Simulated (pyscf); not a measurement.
Thermochemistry of product channels of difluorocarbene (F–C:–F) [singlet] + ethylene (H₂C=CH₂) on the singlet surface, in kcal/mol, from CCSD(T)/def2-TZVPP + ΔMP2(QZVPP) energies (ideal gas, 1 atm, RRHO with modes under 100 cm⁻¹ raised to 100, one conformer, R ln 2 for chiral ones without a mode under 150 cm⁻¹). Single points on ωB97X-D3(BJ)/def2-SVP structures (PySCF, gas phase). Correlated levels are frozen-core, on RHF or UHF. ΔMP2 is the change of the MP2 total energy from the triple- to the quadruple-zeta basis.

```tsv
products	ΔE	ΔH(298 K)	ΔG(600 K)	ΔG(900 K)
cyclic C₃H₄F₂ (SMILES FC1(F)CC1)	?	-46.5	-21.1	-8.6
H₂C=CH–CH(F)–F	-60.8	-57.2	-34.9	?
```

Task: Some entries are withheld; supply them.

Result: 
- cyclic C₃H₄F₂ (SMILES FC1(F)CC1), ΔE: -49.8
- H₂C=CH–CH(F)–F, ΔG(900 K): -24.0

The channel to cyclic C₃H₄F₂ (SMILES FC1(F)CC1) turns unfavourable between 298 and 1200 K (ΔG from -33.8 kcal/mol to +3.5 kcal/mol).

These are energies of the channels, which say nothing of barriers. The CCSD(T) − MP2 part came from the unnamed code, without density fitting, on the same reference.
